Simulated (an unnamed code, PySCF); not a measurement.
System: C$_{4}$H$_{9}$N, charge 0, multiplicity 1. SMILES: C1C(N)CC1
Structure (B3LYP-D3(BJ)/def2-TZVP (unnamed code) minimum search):
```
C
H 1 1.0993
N 1 1.4551 2 113.56
H 3 1.0149 1 110.51 2 58.97
H 3 1.0149 4 106.76 1 120.23
C 1 1.5449 2 109.58 3 132.19
H 6 1.0901 1 117.93 2 -29.91
H 6 1.0907 7 109.38 1 126.45
C 1 1.5449 2 109.58 3 -132.19
H 9 1.0901 1 117.93 2 29.91
H 9 1.0907 10 109.38 1 -126.45
C 9 1.5490 10 118.20 11 -129.09
H 12 1.0889 9 117.43 10 99.85
H 12 1.0904 13 108.60 9 128.33
```


Wanted: enthalpy of formation at 298 K (from the atomisation energy, B3LYP-D3(BJ)/def2-TZVP harmonic zero-point and thermal terms from PySCF, and the atoms' enthalpies of formation in the G2/97 table; no spin-orbit terms, and no core term in the frozen-core levels), in kcal/mol. Correlated levels leave the core frozen unless marked. Open shells are spin-unrestricted. Spin-orbit coupling is left out. No relativistic terms. The coupled-cluster limit lacks core correlation, which all-electron functionals hold. CBS(X,Y): correlation extrapolated as X^-3; Hartree-Fock from the larger set. The bracket is a focal-point correction in the basis named.

Measured: 9.8 kcal/mol (CRC Handbook, as tabulated in the package chemicals); it holds spin-orbit and relativistic effects, and any other conformers, which these rows lack, and core correlation, which the frozen-core levels lack. This is an older compilation, not checked against later work.

```json
[
 {"level": "HF/aug-cc-pVDZ", "program": "unnamed code", "enthalpy of formation at 298 K (kcal/mol)": "379.7", "error against measurement": "369.9"},
 {"level": "BLYP/def2-TZVPD", "program": "unnamed code", "enthalpy of formation at 298 K (kcal/mol)": "29.6", "error against measurement": "19.8"},
 {"level": "r2SCAN-D4/def2-TZVPD", "program": "unnamed code + dftd4", "enthalpy of formation at 298 K (kcal/mol)": "13.4", "error against measurement": "3.6"},
 {"level": "PBE0/def2-SVP", "program": "unnamed code", "enthalpy of formation at 298 K (kcal/mol)": "-7.0", "error against measurement": "-16.8"},
 {"level": "BHLYP-D4/def2-TZVPD", "program": "unnamed code + dftd4", "enthalpy of formation at 298 K (kcal/mol)": "46.6", "error against measurement": "36.8"},
 {"level": "r2SCANh-D4/def2-TZVPD", "program": "unnamed code + dftd4", "enthalpy of formation at 298 K (kcal/mol)": "19.1", "error against measurement": "9.3"},
 {"level": "CAM-B3LYP/def2-TZVPD", "program": "unnamed code", "enthalpy of formation at 298 K (kcal/mol)": "10.5", "error against measurement": "0.7"},
 {"level": "B2GP-PLYP/def2-TZVPD", "program": "unnamed code", "enthalpy of formation at 298 K (kcal/mol)": "32.3", "error against measurement": "22.5"},
 {"level": "B2PLYP-D4/def2-TZVPD", "program": "unnamed code + dftd4", "enthalpy of formation at 298 K (kcal/mol)": "25.2", "error against measurement": "15.4"},
 {"level": "MP2/6-31G", "program": "unnamed code", "enthalpy of formation at 298 K (kcal/mol)": "202.3", "error against measurement": "192.5"},
 {"level": "MP2/cc-pVQZ", "program": "unnamed code", "enthalpy of formation at 298 K (kcal/mol)": "10.1", "error against measurement": "0.3"},
 {"level": "MP2/CBS(aug-cc-pVTZ,aug-cc-pVQZ)", "program": "unnamed code", "enthalpy of formation at 298 K (kcal/mol)": "-3.1", "error against measurement": "-12.9"},
 {"level": "CCSD/6-31G*", "program": "unnamed code", "enthalpy of formation at 298 K (kcal/mol)": "142.2", "error against measurement": "132.4"},
 {"level": "CCSD/CBS(cc-pVTZ,cc-pVQZ)", "program": "unnamed code", "enthalpy of formation at 298 K (kcal/mol)": "33.8", "error against measurement": "24.0"},
 {"level": "CCSD(T)/6-31G", "program": "unnamed code", "enthalpy of formation at 298 K (kcal/mol)": "200.4", "error against measurement": "190.6"},
 {"level": "CCSD(T)/aug-cc-pVDZ", "program": "unnamed code", "enthalpy of formation at 298 K (kcal/mol)": "97.5", "error against measurement": "87.7"},
 {"level": "CCSD(T)/aug-cc-pVTZ", "program": "unnamed code", "enthalpy of formation at 298 K (kcal/mol)": "38.3", "error against measurement": "28.5"},
 {"level": "CCSD(T)/cc-pVTZ", "program": "unnamed code", "enthalpy of formation at 298 K (kcal/mol)": "45.0", "error against measurement": "35.2"},
 {"level": "RI-MP2/CBS(cc-pVTZ,cc-pVQZ)+[CCSD(T)-MP2]/cc-pVDZ", "program": "unnamed code", "enthalpy of formation at 298 K (kcal/mol)": "11.2", "error against measurement": "1.4"},
 {"level": "RI-MP2/CBS(cc-pVTZ,cc-pVQZ)+[CCSD(T)-MP2]/cc-pVQZ", "program": "unnamed code", "enthalpy of formation at 298 K (kcal/mol)": "13.3", "error against measurement": "3.5"},
 {"level": "CCSD(T)/CBS(aug-cc-pVTZ,aug-cc-pVQZ)", "program": "unnamed code", "enthalpy of formation at 298 K (kcal/mol)": "14.1", "error against measurement": "4.3"}
]
```
